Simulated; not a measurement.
We consider a hypothetical form of TlSe (I4/mcm, No. 140) in which Tl and Se have swapped sites: Tl sits on 8h and Se on 4a and 4b, the reverse of real TlSe. It is described by BLYP (plane waves, PAW).

Settings: plane-wave cutoff 520 eV, 10×10×10 k mesh, Fermi–Dirac smearing 0.05 eV, scalar-relativistic PAW data made under PBE.

Energies at three volumes about the minimum:

```json
[
 {"V (Å³/atom)": "36.357", "E − E_lowest (meV/atom)": "0.50"},
 {"V (Å³/atom)": "37.098", "E − E_lowest (meV/atom)": "0.00"},
 {"V (Å³/atom)": "37.840", "E − E_lowest (meV/atom)": "0.43"}
]
```

### Question
Fit a parabola by hand: where is the minimum, and what is the bulk modulus?

### Answer
Slopes: (0.00 − 0.50)/(37.098 − 36.357) = -0.675 and (0.43 − 0.00)/(37.840 − 37.098) = 0.580 meV/Å³. Curvature E″ = 2 × (0.580 − (-0.675))/(37.840 − 36.357) = 1.693 meV/Å⁶. From the middle of the first interval, the slope vanishes at V0 = 36.7275 − (-0.675)/1.693 = 37.126 Å³/atom. B = V0 E″ = 37.126 × 1.693 meV/Å³ × 0.1602 GPa per meV/Å³ = 10.1 GPa. The full Birch–Murnaghan fit to all volumes gives V0 = 37.111 Å³/atom and B0 = 9.93 GPa.

Shape and atoms are relaxed at each volume.

Note: with the sites swapped, neither the volume, the bulk modulus nor the missing gap of this run can be held against measurements on real TlSe; the bulk modulus comes from volumes at which shape and atoms were relaxed.
